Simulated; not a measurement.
Interaction energy ladder

The pair of NH$_{3}$ (SMILES N, atoms 1–4) and CH$_{3}$NO (SMILES NC=O, atoms 5–10), both closed shells, in one local arrangement (a lower one may exist), relaxed at PBE0-D4/def2-TZVP:

```xyz
10
angstrom
N -0.0144 0.0763 -1.9435
H 0.9141 -0.2239 -2.2161
H -0.6708 -0.4051 -2.5468
H -0.0837 1.0641 -2.1583
N -0.4470 -0.4005 1.0296
C 0.3690 0.2084 1.9065
O 0.3177 0.1080 3.1119
H -1.1715 -0.9984 1.3907
H -0.3403 -0.2685 0.0254
H 1.1271 0.8395 1.4007
```

Basis: def2-TZVPPD, with def2-QZVPPD for the basis limit; cores frozen in the correlated methods. B3LYP uses VWN-RPA correlation. Extrapolation: Hartree–Fock as exp(−7.88 √X), correlation as X^−2.97. Interaction energies count from these two fragments, frozen as in the pair, with the counterpoise correction; negative means bound.

Question: What is the interaction energy by CCSD(T) at an estimated basis limit (MP2 extrapolated from triple and quadruple zeta, plus CCSD(T) − MP2 in triple zeta)? (Judge from chemistry; the value comes from the calculation.)

Answer: The calculation gives: -6.68 kcal/mol. Hartree–Fock alone gives -4.55 kcal/mol at the basis limit. It counts from the two fragments frozen as in the pair.

The same quantity by other methods in triple zeta, and each one's difference from that estimate:
| method | E_int (kcal/mol) | difference |
| --- | --- | --- |
| PBE-D4 | -7.33 | -0.66 |
| revPBE-D4 | -6.62 | 0.06 |
| BLYP-D4 | -6.62 | 0.06 |
| r2SCAN-D4 | -6.87 | -0.19 |
| B97M-V | -6.61 | 0.07 |
| PBE0-D4 | -7.33 | -0.65 |
| B3LYP-D4 | -6.93 | -0.26 |
| HSE06-D4 | -7.32 | -0.64 |
| wB97X-V | -6.65 | 0.03 |
| wB97M-V | -6.61 | 0.06 |
| B2PLYP | -6.11 | 0.57 |
| HF | -4.54 | 2.14 |
| MP2 | -6.37 | 0.31 |
| CCSD | -5.95 | 0.72 |
| CCSD(T) | -6.30 | 0.38 |
Differences are method less estimate.

Question: Which atoms make the shortest contact between the fragments?

Answer: N1 and H9, 2.03 Å apart.

Energy to bend the free fragments (PBE0-D4 minima) into their shapes in the pair, CCSD(T)/def2-TZVPPD: NH$_{3}$ 0.00 kcal/mol; CH$_{3}$NO 0.25 kcal/mol. This must be added to the interaction energy to get the binding energy from relaxed fragments.

Basis-set superposition shift (counterpoise-corrected less uncorrected): CCSD(T) 0.54; MP2 0.55; HF 0.09; PBE0-D4 0.13; wB97M-V 0.16 kcal/mol.

No T1 diagnostic of these runs exceeds 0.017.

For scale, one of the runs: CCSD(T)/def2-TZVPPD, 253 basis functions, launched by `dft run in.yaml --threads 4 --pin off --events-out ev --progress --plain --max-ram 9574MiB`. Hardware: 4 CPU threads of an Intel Xeon 6975P-C, shared host. Wall time 36 s; peak host memory 6.2 GiB.
